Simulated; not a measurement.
Input file for the program: R-B2PLYP/def2-TZVPPD on CH5N (SMILES CN) with ghost functions. Files ending in .json are basis or fitting sets from the Basis Set Exchange.

Input:
```yaml
crystal:
  periodic: [false, false, false]
  atoms:
    - {symbol: C, position_ang: [0.19514320, 0.64616053, 0.15493860]}
    - {symbol: N, position_ang: [-0.56010423, -0.44249955, 0.79306772]}
    - {symbol: H, position_ang: [0.98551637, 0.95849630, 0.83591643]}
    - {symbol: H, position_ang: [-0.46975874, 1.49362859, -0.01173294]}
    - {symbol: H, position_ang: [0.64670163, 0.36390524, -0.80059178]}
    - {symbol: H, position_ang: [0.05626637, -1.22401419, 0.99038360]}
    - {symbol: H, position_ang: [-1.30299013, -0.77823828, 0.19093149]}
basis:
  gaussian:
    orbitals: def2-TZVPPD.json
    ghost_atoms:
      - {symbol: O, position_ang: [1.19810856, -0.13326632, 3.36729551]}
      - {symbol: C, position_ang: [0.18162221, 0.24825927, 3.89875072]}
      - {symbol: O, position_ang: [-1.00296879, 0.35439816, 3.32395598]}
      - {symbol: H, position_ang: [0.13697475, 0.55812391, 4.95368712]}
      - {symbol: H, position_ang: [-0.92831945, 0.04879361, 2.35152078]}
hamiltonian:
  xc: {name: B2PLYP}
magnetization: {spin_polarized: false}
correlation: {electrons: outside_noble_gas}
scf: {lower_state_search: off}
```

It printed:

```
WARN dft: RAYON_NUM_THREADS=1 ignored (pool sized by the plan → 1); use --threads N
Functional definition: B2PLYP
these checks for a lower state are left out or cut short: stability, starts, cluster_reference, orbital_swaps, neighbouring_geometries, increment
integrals: 1.05 GiB planned
1828 factors; integrals over basis functions are off by at most 9.7e-4 eV
mean field: 1.85 GiB planned
mean field evaluation 1: about -2599.4558 eV, gradient 4.5e1 eV
mean field evaluation 2: about -2599.4561 eV, gradient 4.5e1 eV
mean field evaluation 4: about -2603.5852 eV, gradient 3.5e0 eV
mean field evaluation 8: about -2603.6097 eV, gradient 2.7e-2 eV
mean field evaluation 16: about -2603.6097 eV, gradient 7.9e-6 eV
mean field -2603.60970864 eV, -95.6808920025 hartree, gradient 7.9e-6 eV, S^2 0.000000; 0 other end points of the search recorded, 0 dependent functions left out
2 core orbitals not correlated
reference -2603.60985521 eV, -95.6808973888 hartree; 7, 7 occupied and 301, 301 virtual orbitals, 1828 factors
second order -13.28443258 eV of doubles, -0.00000000 eV of singles
Total energy: -2607.19665201 eV, -95.8127097399 hartree
Checks for a lower state left out: stability, starts, cluster_reference, orbital_swaps, neighbouring_geometries, increment
```

Self-consistency was reached.

Cost: around 11 core-seconds (rough).
